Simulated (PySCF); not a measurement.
# C₄H₆ (charge 0, multiplicity 1)

The numbers are results of B3LYP-D3(BJ)/def2-TZVP run with PySCF, not measurements. In this run the bonds changed from the drawn structure [CH]1C[CH]C1: a C1–C3 bond formed, so the values are those of closed-shell bicyclo[1.1.0]butane, not of the diradical.

```yaml
HOMO: -6.79 eV
dipole_moment: 0.72 D
LUMO: 1.45 eV
HOMO–LUMO gap: 8.24 eV
total_energy: -156.0187 Ha
cost: roughly 40 core-seconds
```

Bonds (Å): C1–C2 1.495, C1–C3 1.485, C1–C4 1.495, C1–H5 1.076, C2–C3 1.495, C2–H6 1.089, C2–H7 1.085, C3–C4 1.495, C3–H8 1.076, C4–H9 1.085, C4–H10 1.089. Angles (°): C2–C1–C3 60.2, C2–C1–C4 98.7, C2–C1–H5 129.9, C3–C1–C4 60.2, C3–C1–H5 129.3, C4–C1–H5 129.9, C1–C2–C3 59.6, C1–C2–H6 119.2, C1–C2–H7 117.0, C3–C2–H6 119.2, C3–C2–H7 117.0, H6–C2–H7 114.3, C1–C3–C2 60.2, C1–C3–C4 60.2, C1–C3–H8 129.3, C2–C3–C4 98.7, C2–C3–H8 129.9, C4–C3–H8 129.9, C1–C4–C3 59.6, C1–C4–H9 117.0, C1–C4–H10 119.2, C3–C4–H9 117.0, C3–C4–H10 119.2, H9–C4–H10 114.3.
